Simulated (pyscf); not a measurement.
5 gas-phase steps of one pattern: hydrogen abstraction on the doublet surface, H–H broken and Ge–H or H–Si formed. PySCF, gas phase, ωB97X-D3(BJ)/def2-SVP geometries. Electronic energies in kcal/mol, from the separated reactants; ΔE‡ at ωB97M-D3(BJ)/def2-TZVP, beside the barrier at PBE/def2-TZVP on the same structures. Rows were drawn at random from the steps of this pattern with a verified saddle, stable references and no exit in the data more than 5 kcal/mol lower.

| row | step | ΔE‡(PBE) | ΔE‡ |
|---|---|---|---|
| 1 | F–SiH•–O–SiH₃ + H₂ → F–SiH₂–O–SiH₃ + H• | 12.3 | 13.9 |
| 2 | H₂N–SiH•–Cl + H₂ → H₂N–SiH₂–Cl + H• | 13.9 | 15.1 |
| 3 | F–SiH₂–NH–SiH₂• + H₂ -> F–SiH₂–NH–SiH₃ + H• | 14.7 | 16.1 |
| 4 | Br–SiH•–Br + H₂ -> Br–SiH₂–Br + H• | 17.4 | ? |
| 5 | F–GeH•–F + H₂ → F–GeH₂–F + H• | 20.9 | 23.9 |

### Question
From a straight line through the complete rows, estimate the missing barrier and say how far the line can be trusted.

### Answer
Over the 4 complete rows the means are +15.5 (ΔE‡(PBE)) and 17.2 (ΔE‡); least squares gives b = 1.20 and a = -1.3 kcal/mol, with residuals of 0.3 kcal/mol (root mean square; largest 0.4, row 1). For row 4: -1.3 + 1.20 × (+17.4) = 19.6 kcal/mol. The computed barrier is 18.1 kcal/mol, 1.5 under the line. The line follows the four fitted rows closely, but it misses the withheld one by far more than their residuals, so these understate its uncertainty. Its slope rests largely on row 5, the only germanium step. Each barrier is that of the saddle found. Elements up to Kr have no core potential and no relativistic terms here.
